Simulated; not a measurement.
# Lattice constants (Å) in related cells

A. Be (hcp, P6₃/mmc)
B. Zn (hcp, P6₃/mmc)

Plane-wave PAW calculations with the program, its PAW set soft_1. Each column's cells are at rest at that level. The structures are the rest points that the relaxations reached, not proven lowest. Distinct lengths of the conventional cell; for sheets those of the run's cell.

| cell | PBE | r2SCAN (own geometry) |
|---|---|---|
| A | 2.264, 3.563 | 2.263, 3.565 |
| B | 2.647, 5.026 | 2.610, 4.890 |

With PBE the first length of B exceeds that of A by 0.383 Å. With r2SCAN (own geometry) the first length of B exceeds that of A by 0.347 Å.
